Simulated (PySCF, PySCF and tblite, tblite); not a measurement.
# cyclopentanol (C₅H₁₀O): a scan of pseudorotation

How do energy and shieldings of cyclopentanol (C₅H₁₀O) (`OC1CCCC1`) change along pseudorotation?

Computed with tblite 0.8.0 (tight binding) and PySCF 2.14.0 (DFT, with response routines of our own); each step states its level. Atoms count from 0 throughout.

## 1. The molecule as given

16 atoms, charge 0, multiplicity 1; geometry from: force field or distance geometry start.

Bonds of the start (Å): C1–C2 1.54, C1–C5 1.52, C1–H7 1.10, C2–C3 1.53, C2–H8 1.10, C2–H9 1.09, C3–C4 1.52, C3–H10 1.10, C3–H11 1.08, C4–C5 1.52, C4–H12 1.10, C4–H13 1.10, C5–H14 1.10, C5–H15 1.10, O0–C1 1.41, O0–H6 0.98.

## 2. GFN2-xTB relaxation, start minimum

The job: settings as JSON, then the geometry in Å.

```
{"job": {"xc": "GFN2-xTB", "basis": "xTB", "kind": "relax"}, "charge": 0, "multiplicity": 1}
O     -2.155400    -0.095000    -0.137400
C     -0.969800    -0.487100     0.510300
C     -0.024800    -1.195400    -0.471200
C      1.194700    -0.286600    -0.613000
C      0.733400     1.071100    -0.119700
C     -0.213300     0.735500     1.016400
H     -1.925500     0.503800    -0.873200
H     -1.243200    -1.145800     1.350000
H     -0.510000    -1.335500    -1.447900
H      0.262200    -2.180100    -0.102300
H      1.992700    -0.668300     0.045000
H      1.578800    -0.271700    -1.625600
H      0.191000     1.595800    -0.916800
H      1.572700     1.703300     0.190000
H      0.375500     0.486100     1.910200
H     -0.866600     1.578900     1.273800
```

Launch:

```sh
$ OMP_NUM_THREADS=1 python ens_run.py task.json out
```

The driver reads the study from task.json and runs its stages one after another.

What it wrote:

```text
step      E/eV     max force
  0    -540.86172    0.844
  1    -540.88807    0.370
  2    -540.89699    0.313
  3    -540.90739    0.228
  4    -540.91056    0.165
  5    -540.91339    0.138
  6    -540.91488    0.112
  7    -540.91596    0.075
  8    -540.91648    0.066
  9    -540.91682    0.044
 10    -540.91708    0.053
 11    -540.91733    0.054
 12    -540.91755    0.037
 13    -540.91773    0.037
 14    -540.91789    0.037
 15    -540.91802    0.031
 16    -540.91811    0.021
 17    -540.91817    0.015
 18    -540.91820    0.016
 19    -540.91824    0.016
 20    -540.91826    0.013
 21    -540.91828    0.009
 22    -540.91830    0.009
 23    -540.91831    0.008
 24    -540.91832    0.009
 25    -540.91834    0.009
 26    -540.91835    0.009
 27    -540.91837    0.012
 28    -540.91839    0.010
 29    -540.91841    0.011
 30    -540.91842    0.011
 31    -540.91845    0.013
 32    -540.91848    0.020
 33    -540.91853    0.022
 34    -540.91858    0.019
 35    -540.91863    0.022
 36    -540.91871    0.026
 37    -540.91881    0.024
 38    -540.91891    0.024
 39    -540.91899    0.018
 40    -540.91905    0.020
 41    -540.91911    0.024
 42    -540.91918    0.021
 43    -540.91923    0.017
 44    -540.91928    0.018
 45    -540.91932    0.019
 46    -540.91937    0.020
 47    -540.91943    0.019
 48    -540.91948    0.018
 49    -540.91954    0.018
 50    -540.91960    0.021
 51    -540.91968    0.023
 52    -540.91975    0.023
 53    -540.91983    0.021
 54    -540.91992    0.023
 55    -540.91999    0.017
 56    -540.92005    0.016
 57    -540.92010    0.017
 58    -540.92014    0.018
 59    -540.92019    0.022
 60    -540.92024    0.016
 61    -540.92029    0.012
 62    -540.92031    0.011
 63    -540.92032    0.009
 64    -540.92034    0.008
 65    -540.92035    0.008
 66    -540.92036    0.009
 67    -540.92037    0.011
 68    -540.92039    0.012
 69    -540.92041    0.013
 70    -540.92044    0.015
 71    -540.92048    0.014
 72    -540.92052    0.017
 73    -540.92055    0.016
 74    -540.92059    0.015
 75    -540.92061    0.013
 76    -540.92063    0.008
 77    -540.92064    0.006
 78    -540.92065    0.006
 79    -540.92065    0.007
 80    -540.92066    0.004
 81    -540.92066    0.002
```

The energy fell by 0.059 eV, and the atoms moved 0.13 Å (root mean square).

## 3. Relaxed scan, pseudorotation

The job: settings as JSON, then the geometry in Å.

```
{"job": {"xc": "GFN2-xTB", "basis": "xTB", "coordinate": [["phase", [1, 2, 3, 4, 5], 1]], "kind": "drive"}, "charge": 0, "multiplicity": 1}
O     -2.230845    -0.201242    -0.005334
C     -0.955409    -0.491122     0.517237
C     -0.027945    -1.159500    -0.525511
C      1.249655    -0.317005    -0.564722
C      0.784501     1.075184    -0.145510
C     -0.203360     0.773886     0.978908
H     -2.124350     0.414355    -0.739932
H     -1.160168    -1.156949     1.359074
H     -0.527553    -1.142200    -1.496177
H      0.175297    -2.199497    -0.278184
H      1.969035    -0.694959     0.163054
H      1.719983    -0.326130    -1.546971
H      0.278377     1.568705    -0.978157
H      1.605096     1.712435     0.180041
H      0.339332     0.562967     1.900405
H     -0.899246     1.590015     1.170368
```

What it wrote:

```text
point  coordinate     E/eV
  0     18.000     -540.92033
  1     35.900     -540.91438
  2     53.900     -540.90476
  3     72.000     -540.89877
  4     90.000     -540.89732
  5    108.000     -540.89879
  6    126.100     -540.90470
  7    144.100     -540.91434
  8    162.000     -540.92037
  9    180.000     -540.91891
 10    197.900     -540.91335
 11    216.000     -540.90692
 12    234.000     -540.90137
 13    252.000     -540.89747
 14    270.000     -540.89560
 15    288.000     -540.89733
 16    306.000     -540.90139
 17    324.000     -540.90670
 18    342.000     -540.91324
 19    360.000     -540.91885
```

The highest point is number 14, 0.6 kcal/mol above the first.

## 4. Shieldings, coordinate held at 0: PBE0/pcSseg-1

The job: settings as JSON, then the geometry in Å.

```
{"job": {"kind": "nmr", "xc": "PBE0", "basis": "pcSseg-1", "every": 2, "pop": false}, "charge": 0, "multiplicity": 1}
O     -2.237018    -0.456176     0.040435
C     -0.905455    -0.591924     0.475699
C      0.041347    -1.077875    -0.644126
C      1.297938    -0.218508    -0.523110
C      0.757899     1.129301    -0.052958
C     -0.296248     0.736679     0.981827
H     -2.255566     0.173287    -0.690079
H     -0.966636    -1.322810     1.285975
H     -0.439970    -0.902344    -1.609382
H      0.254186    -2.142104    -0.566374
H      1.963196    -0.632770     0.235982
H      1.844854    -0.150161    -1.462464
H      0.295547     1.657880    -0.889253
H      1.532592     1.768948     0.366388
H      0.174917     0.579006     1.951600
H     -1.072148     1.491660     1.104805
```

What it wrote:

```text
coarse grid: 12720 points
cycle   1  E = -271.2846189342  dE =  7.124e-01  |g| = 6.546e-01  |ddm| = 3.389e+00
cycle   2  E = -271.2339536540  dE =  5.067e-02  |g| = 8.582e-01  |ddm| = 1.168e+00
cycle   3  E = -271.3706488646  dE = -1.367e-01  |g| = 6.942e-02  |ddm| = 7.099e-01
cycle   4  E = -271.3713852591  dE = -7.364e-04  |g| = 3.354e-02  |ddm| = 7.248e-02
cycle   5  E = -271.3716364556  dE = -2.512e-04  |g| = 6.101e-03  |ddm| = 3.129e-02
cycle   6  E = -271.3716442236  dE = -7.768e-06  |g| = 1.042e-03  |ddm| = 6.718e-03
final grid: 120968 points
cycle   7  E = -271.4189691992  dE = -3.490e-05  |g| = 1.057e-02  |ddm| = 2.829e-02
cycle   8  E = -271.4189460577  dE =  2.314e-05  |g| = 1.506e-02  |ddm| = 1.895e-02
cycle   9  E = -271.4189939097  dE = -4.785e-05  |g| = 9.099e-04  |ddm| = 1.118e-02
cycle  10  E = -271.4189940635  dE = -1.538e-07  |g| = 2.641e-04  |ddm| = 8.931e-04
cycle  11  E = -271.4189940765  dE = -1.306e-08  |g| = 3.860e-05  |ddm| = 2.288e-04
cycle  12  E = -271.4189940768  dE = -3.042e-10  |g| = 6.424e-06  |ddm| = 4.496e-05
converged SCF energy = -271.4189940768

GIAO shielding tensors (ppm)
atom      isotropic    diamagn.    paramagn.     s11        s22        s33       span
  0 O      250.392     388.733    -138.341    220.098    255.450    275.629     55.531
  1 C      109.443     244.769    -135.327     76.314    111.240    140.775     64.461
  2 C      143.940     247.987    -104.047    114.414    148.616    168.791     54.377
  3 C      156.361     247.887     -91.526    130.365    164.800    173.919     43.554
  4 C      158.722     247.538     -88.816    137.471    163.281    175.414     37.943
  5 C      146.251     247.688    -101.437    114.976    153.394    170.382     55.406
  6 H       31.665      33.056      -1.390     23.810     31.147     40.040     16.230
  7 H       27.340      30.178      -2.839     24.399     26.269     31.352      6.953
  8 H       30.630      31.208      -0.578     26.499     29.553     35.838      9.338
  9 H       29.179      29.976      -0.797     25.356     27.382     34.799      9.443
 10 H       30.489      30.691      -0.202     25.855     28.199     37.414     11.559
 11 H       29.902      29.849       0.053     25.299     27.140     37.267     11.968
 12 H       30.260      31.100      -0.840     26.237     28.115     36.428     10.190
 13 H       30.074      29.917       0.157     25.456     27.243     37.525     12.069
 14 H       29.780      30.685      -0.905     25.224     28.187     35.928     10.705
 15 H       30.115      30.506      -0.391     26.347     28.116     35.882      9.535
```

Wall time 15 s (1 thread of Intel Xeon at 2.80GHz, shared host); peak memory 0.72 GiB.

This run: HOMO -7.47 eV, LUMO 1.15 eV; dipole 1.74 D.

## 5. Shieldings, coordinate held at 72: PBE0/pcSseg-1

The job: settings as JSON, then the geometry in Å.

```
{"job": {"kind": "nmr", "xc": "PBE0", "basis": "pcSseg-1", "every": 2, "pop": false}, "charge": 0, "multiplicity": 1}
O     -2.064037    -0.013528    -0.398877
C     -1.031446    -0.459535     0.447647
C      0.041932    -1.262491    -0.303868
C      1.087785    -0.233997    -0.772055
C      0.771467     1.077623    -0.028332
C     -0.233575     0.697164     1.061303
H     -1.664921     0.520361    -1.095060
H     -1.538553    -1.060599     1.206903
H     -0.402299    -1.810282    -1.134373
H      0.491399    -1.985817     0.375740
H      2.093293    -0.580771    -0.536657
H      1.040576    -0.087855    -1.851564
H      0.327106     1.805105    -0.710618
H      1.666088     1.533403     0.392956
H      0.283801     0.341345     1.952011
H     -0.880150     1.526991     1.342855
```

What it wrote:

```text
coarse grid: 12720 points
cycle   1  E = -271.2862220731  dE =  7.045e-01  |g| = 6.480e-01  |ddm| = 3.390e+00
cycle   2  E = -271.2327141995  dE =  5.351e-02  |g| = 8.603e-01  |ddm| = 1.202e+00
cycle   3  E = -271.3704702801  dE = -1.378e-01  |g| = 7.263e-02  |ddm| = 7.477e-01
cycle   4  E = -271.3713076108  dE = -8.373e-04  |g| = 3.275e-02  |ddm| = 7.618e-02
cycle   5  E = -271.3715457033  dE = -2.381e-04  |g| = 6.799e-03  |ddm| = 3.269e-02
cycle   6  E = -271.3715553409  dE = -9.638e-06  |g| = 1.139e-03  |ddm| = 7.520e-03
final grid: 120968 points
cycle   7  E = -271.4195981711  dE = -3.399e-05  |g| = 1.116e-02  |ddm| = 2.907e-02
cycle   8  E = -271.4195727739  dE =  2.540e-05  |g| = 1.588e-02  |ddm| = 2.046e-02
cycle   9  E = -271.4196254512  dE = -5.268e-05  |g| = 9.399e-04  |ddm| = 1.224e-02
cycle  10  E = -271.4196256136  dE = -1.624e-07  |g| = 2.943e-04  |ddm| = 9.365e-04
cycle  11  E = -271.4196256302  dE = -1.665e-08  |g| = 4.178e-05  |ddm| = 2.677e-04
cycle  12  E = -271.4196256306  dE = -3.466e-10  |g| = 5.376e-06  |ddm| = 4.876e-05
converged SCF energy = -271.4196256306

GIAO shielding tensors (ppm)
atom      isotropic    diamagn.    paramagn.     s11        s22        s33       span
  0 O      265.364     391.071    -125.707    242.909    257.383    295.799     52.890
  1 C      107.902     245.052    -137.150     88.847    107.736    127.124     38.278
  2 C      149.206     247.521     -98.315    124.232    146.742    176.646     52.414
  3 C      163.765     246.897     -83.132    131.755    176.207    183.333     51.578
  4 C      162.383     247.390     -85.007    131.108    171.940    184.102     52.994
  5 C      148.281     247.714     -99.433    125.057    147.602    172.185     47.128
  6 H       31.176      33.624      -2.448     22.194     31.851     39.482     17.288
  7 H       27.439      30.307      -2.868     23.617     26.446     32.255      8.637
  8 H       29.937      30.099      -0.162     25.825     27.781     36.205     10.380
  9 H       29.916      30.606      -0.691     24.976     28.003     36.768     11.791
 10 H       29.993      29.871       0.122     24.520     28.111     37.347     12.827
 11 H       29.883      30.235      -0.352     25.115     27.651     36.881     11.767
 12 H       30.032      30.931      -0.899     25.657     27.776     36.662     11.005
 13 H       29.859      29.777       0.082     24.888     27.581     37.107     12.220
 14 H       30.233      30.946      -0.713     25.721     27.863     37.116     11.396
 15 H       29.950      30.206      -0.255     25.993     27.315     36.543     10.550
```

Run time: 14 s. Hardware: 1 thread of Intel Xeon at 2.80GHz, shared host; peak memory 0.74 GiB.

This run: HOMO -7.54 eV, LUMO 0.94 eV; dipole 1.75 D.

## 6. Shieldings, coordinate held at 144.1: PBE0/pcSseg-1

The job: settings as JSON, then the geometry in Å.

```
{"job": {"kind": "nmr", "xc": "PBE0", "basis": "pcSseg-1", "every": 2, "pop": false}, "charge": 0, "multiplicity": 1}
O     -2.122795    -0.302204    -0.340477
C     -0.988619    -0.504966     0.469658
C      0.137063    -1.239614    -0.274065
C      0.944563    -0.114950    -0.915442
C      0.988335     0.953937     0.178587
C     -0.348617     0.824645     0.928078
H     -1.852649     0.203051    -1.115969
H     -1.364272    -1.088126     1.314161
H     -0.263543    -1.948489    -0.997403
H      0.754428    -1.781251     0.442342
H      1.938798    -0.435991    -1.221866
H      0.427138     0.265145    -1.799293
H      1.134772     1.952685    -0.230430
H      1.816633     0.745060     0.856745
H     -0.198160     0.831675     2.005859
H     -1.025048     1.645093     0.684254
```

What it wrote:

```text
coarse grid: 12720 points
cycle   1  E = -271.2851611039  dE =  7.106e-01  |g| = 6.525e-01  |ddm| = 3.389e+00
cycle   2  E = -271.2311661618  dE =  5.399e-02  |g| = 8.656e-01  |ddm| = 1.208e+00
cycle   3  E = -271.3706057371  dE = -1.394e-01  |g| = 7.213e-02  |ddm| = 7.492e-01
cycle   4  E = -271.3714244007  dE = -8.187e-04  |g| = 3.329e-02  |ddm| = 7.553e-02
cycle   5  E = -271.3716712387  dE = -2.468e-04  |g| = 6.608e-03  |ddm| = 3.216e-02
cycle   6  E = -271.3716803419  dE = -9.103e-06  |g| = 1.112e-03  |ddm| = 7.242e-03
final grid: 120968 points
cycle   7  E = -271.4196556107  dE = -3.628e-05  |g| = 1.073e-02  |ddm| = 2.925e-02
cycle   8  E = -271.4196322494  dE =  2.336e-05  |g| = 1.523e-02  |ddm| = 1.942e-02
cycle   9  E = -271.4196810812  dE = -4.883e-05  |g| = 9.392e-04  |ddm| = 1.149e-02
cycle  10  E = -271.4196812410  dE = -1.598e-07  |g| = 3.000e-04  |ddm| = 9.414e-04
cycle  11  E = -271.4196812581  dE = -1.712e-08  |g| = 4.119e-05  |ddm| = 2.692e-04
cycle  12  E = -271.4196812584  dE = -3.328e-10  |g| = 5.227e-06  |ddm| = 4.382e-05
converged SCF energy = -271.4196812584

GIAO shielding tensors (ppm)
atom      isotropic    diamagn.    paramagn.     s11        s22        s33       span
  0 O      252.095     390.543    -138.448    217.556    235.407    303.323     85.768
  1 C      109.317     245.080    -135.764     84.808    109.959    133.182     48.374
  2 C      146.631     247.760    -101.129    123.806    150.024    166.063     42.257
  3 C      159.757     247.652     -87.895    134.302    167.109    177.859     43.557
  4 C      159.591     247.191     -87.599    131.643    170.170    176.961     45.318
  5 C      147.956     247.681     -99.725    119.724    147.574    176.570     56.846
  6 H       31.165      33.452      -2.287     22.682     31.561     39.253     16.571
  7 H       27.391      30.264      -2.873     23.877     26.247     32.049      8.172
  8 H       29.957      30.319      -0.363     26.141     27.292     36.436     10.295
  9 H       30.272      31.009      -0.737     25.861     27.981     36.972     11.111
 10 H       29.981      29.904       0.078     25.278     27.201     37.465     12.187
 11 H       30.333      31.298      -0.965     26.324     28.096     36.579     10.255
 12 H       29.828      29.812       0.016     25.165     27.305     37.015     11.850
 13 H       30.326      30.286       0.040     24.873     28.394     37.710     12.837
 14 H       29.426      30.156      -0.729     24.785     27.825     35.670     10.885
 15 H       30.174      30.432      -0.259     25.800     28.705     36.017     10.218
```

It took 15 s on 1 thread of Intel Xeon at 2.80GHz, shared host; peak memory 0.74 GiB.

Key values: HOMO -7.52 eV, LUMO 1.05 eV; dipole 1.75 D.

## 7. Shieldings, coordinate held at 216: PBE0/pcSseg-1

The job: settings as JSON, then the geometry in Å.

```
{"job": {"kind": "nmr", "xc": "PBE0", "basis": "pcSseg-1", "every": 2, "pop": false}, "charge": 0, "multiplicity": 1}
O     -2.231130    -0.709811     0.342968
C     -0.857611    -0.517182     0.562194
C      0.042015    -1.117807    -0.544117
C      1.143470    -0.083445    -0.822989
C      1.050751     0.919751     0.329395
C     -0.438407     0.957815     0.645157
H     -2.477532    -0.260760    -0.474586
H     -0.663527    -1.011726     1.518066
H     -0.556536    -1.311227    -1.435403
H      0.459810    -2.069271    -0.219977
H      2.129285    -0.541573    -0.884910
H      0.952611     0.426275    -1.768760
H      1.449162     1.897470     0.062594
H      1.599054     0.547137     1.195880
H     -0.661206     1.396009     1.615946
H     -0.972057     1.527310    -0.120314
```

What it wrote:

```text
coarse grid: 12720 points
cycle   1  E = -271.2857664604  dE =  7.126e-01  |g| = 6.496e-01  |ddm| = 3.396e+00
cycle   2  E = -271.2399484232  dE =  4.582e-02  |g| = 8.401e-01  |ddm| = 1.178e+00
cycle   3  E = -271.3705384476  dE = -1.306e-01  |g| = 6.714e-02  |ddm| = 7.073e-01
cycle   4  E = -271.3712060623  dE = -6.676e-04  |g| = 3.356e-02  |ddm| = 7.120e-02
cycle   5  E = -271.3714579872  dE = -2.519e-04  |g| = 5.572e-03  |ddm| = 3.139e-02
cycle   6  E = -271.3714644671  dE = -6.480e-06  |g| = 9.820e-04  |ddm| = 6.131e-03
final grid: 120968 points
cycle   7  E = -271.4190206084  dE = -3.648e-05  |g| = 1.075e-02  |ddm| = 2.855e-02
cycle   8  E = -271.4189962249  dE =  2.438e-05  |g| = 1.537e-02  |ddm| = 1.969e-02
cycle   9  E = -271.4190463717  dE = -5.015e-05  |g| = 9.365e-04  |ddm| = 1.171e-02
cycle  10  E = -271.4190465312  dE = -1.596e-07  |g| = 2.748e-04  |ddm| = 8.995e-04
cycle  11  E = -271.4190465454  dE = -1.419e-08  |g| = 3.710e-05  |ddm| = 2.361e-04
cycle  12  E = -271.4190465457  dE = -2.751e-10  |g| = 4.785e-06  |ddm| = 4.221e-05
converged SCF energy = -271.4190465457

GIAO shielding tensors (ppm)
atom      isotropic    diamagn.    paramagn.     s11        s22        s33       span
  0 O      264.668     387.503    -122.835    222.554    244.623    326.827    104.273
  1 C      107.251     244.410    -137.160     67.642    108.445    145.665     78.024
  2 C      149.550     247.866     -98.316    114.226    157.329    177.096     62.870
  3 C      160.295     247.495     -87.199    135.521    168.708    176.657     41.136
  4 C      158.725     247.981     -89.256    133.884    170.566    171.725     37.841
  5 C      144.651     248.147    -103.496    120.507    148.407    165.038     44.531
  6 H       32.075      32.587      -0.512     24.030     30.891     41.304     17.273
  7 H       27.431      30.353      -2.922     24.722     26.831     30.739      6.017
  8 H       30.505      31.088      -0.583     26.423     29.249     35.844      9.420
  9 H       29.389      30.258      -0.869     25.102     27.967     35.097      9.995
 10 H       30.029      29.806       0.222     25.236     27.622     37.228     11.991
 11 H       29.968      30.620      -0.652     25.321     28.170     36.413     11.092
 12 H       30.014      29.848       0.165     25.469     27.280     37.292     11.823
 13 H       30.358      30.750      -0.392     25.993     28.082     36.997     11.005
 14 H       29.543      30.192      -0.650     25.971     27.331     35.325      9.354
 15 H       30.778      31.627      -0.848     27.358     29.510     35.468      8.110
```

Wall time 14 s (1 thread of Intel Xeon at 2.80GHz, shared host); peak memory 0.74 GiB.

In short: HOMO -7.45 eV, LUMO 1.22 eV; dipole 1.70 D.

(Part 1 of 4 ends here.)
